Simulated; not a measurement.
# C2HSi (doublet): the correlation ladder at a displaced geometry (v2), cc-pVDZ

An exercise on one series of results from a longer session: the logs are not shown, and one member is left open.

Method: cc-pVDZ, core rule «outside noble gas», up to 7 orbitals frozen; program: unnamed code, Gaussian basis.

To be run: UHF; CCSD(T) on ROHF; CCSD(T) on UHF; BCCD(T) on ROHF; CISD as a restricted active space (open shells left free, so some higher excitations enter); CCSDT(Q) on ROHF; CCSDT(Q) on UHF; CASSCF and MRCISD+Q, 9 electrons in 9 orbitals; CASSCF and NEVPT2, 9 electrons in 9 orbitals.

17 further runs of the same task are left out: 6 that didn't finish, 11 set aside as unsound or not needed. Runs told in other sessions of the task aren't counted.

### The system

The geometry is a PBE0/def2-TZVP stationary point (not a proven minimum) with its atoms shifted at random (size 0.100 Å).

4 atoms, charge 0, spin multiplicity 2.

Atoms are counted from 1 here; the program's logs count them from 0.

Bond lengths: C1–Si2 1.807 Å, Si2–C3 1.682 Å, C3–H4 1.046 Å. Angles: C1–Si2–C3 145.2°, Si2–C3–H4 162.2°.

Geometry (Å):

```xyz
4

C     0.09478   -0.27460    1.74848
Si   -0.06209    0.23810    0.02246
C     0.05801   -0.25459   -1.58161
H    -0.09057   -0.32853   -2.61446
```

Set-up of the first run:

The input, in.yaml:

```yaml
crystal:
  periodic: [false, false, false]
  atoms:
    - {symbol: C, position_ang: [0.094780, -0.274601, 1.748484]}
    - {symbol: Si, position_ang: [-0.062091, 0.238098, 0.022465]}
    - {symbol: C, position_ang: [0.058012, -0.254590, -1.581609]}
    - {symbol: H, position_ang: [-0.090565, -0.328529, -2.614457]}
basis:
  gaussian: {orbitals: cc-pVDZ}
magnetization: {spin_polarized: true, initial_magnetization: 1}
hamiltonian: {xc: hf}
output: {orbitals: {seedname: orbitals}}
```

Command:

```
dft run in.yaml --threads 1 --pin off --events-out ev --progress --plain --max-ram 2393MiB
```

Steps of the session up to this table: UHF; CCSD(T) on ROHF; CCSD(T) on UHF; BCCD(T) on ROHF; CISD as a restricted active space (open shells left free, so some higher excitations enter); CCSDT(Q) on ROHF; CCSDT(Q) on UHF; CASSCF and MRCISD+Q, 9 electrons in 9 orbitals; CASSCF and NEVPT2, 9 electrons in 9 orbitals.

One of the session's tables, all rows but one given; the rest of the session is left out.

It belongs to the step «Misses and costs». 

```
           method  from RCCSDT(Q) (kcal/mol)
             ROHF                    +250.78
             RMP2                     +59.06
             UMP2                     +66.78
             CISD                     +60.30
            RCCSD                     +26.21
            UCCSD                     +24.02
         RCCSD(T)                      +7.62
         UCCSD(T)                     +10.89
          BCCD(T)                      +8.17
           RCCSDT                      +6.28
        RCCSDT(Q)                          0
  CASSCF frontier                    +163.93
  NEVPT2 frontier                     +34.64
  MRCISD frontier                          ?
MRCISD+Q frontier                      +6.20
```

Estimate the missing values for MRCISD frontier.

The run gave: from RCCSDT(Q) (kcal/mol): +21.43. In the column «from RCCSDT(Q) (kcal/mol)» it lies between UCCSD(T) (+10.89) and UCCSD (+24.02).

Not comparable, so not listed: CCSDT(Q) on UHF (they don't share determinant, frozen orbitals or solution with the rows shown, or repeat one).

Limits of these values: The determinant of CCSD(T) (⟨S²⟩ 2.08) is far from a pure spin state, so its energy mixes those of several spin states; high orders of coupled cluster remove much of that, low ones don't. The determinant of CCSDT(Q) (⟨S²⟩ 1.34) is far from a pure spin state, so its energy mixes those of several spin states; high orders of coupled cluster remove much of that, low ones don't. Left out of the table: UHF (another determinant or state than the rows shown). The program flags RCCSD(T), UCCSD(T), BCCD(T) as in doubt, so read those rows with care; the flags are large difference, large orbital response. Warnings: spin contamination; coupled cluster took another determinant than the lowest; large T1 diagnostic. Restricted and unrestricted rows rest on different reference determinants; a gap between their highest levels can come from leftover correlation error, from unlike frozen cores or from another state. Warnings in the runs' records: large orbital response.

Cost: 9 timed runs behind this (inputs of 4 atoms) took 4.4 s to 9.5 min of wall time each (median 37 s), on one thread of Arm Neoverse V1. For example: BCCD(T)/cc-pVDZ, 40 s; CCSD(T)/cc-pVDZ (2 runs), 37 to 89 s each; CCSDT(Q)/cc-pVDZ (2 runs), 9.3 to 9.5 min each. Each time covers all that its run computed. The hosts were shared with other jobs. The program was a development build.
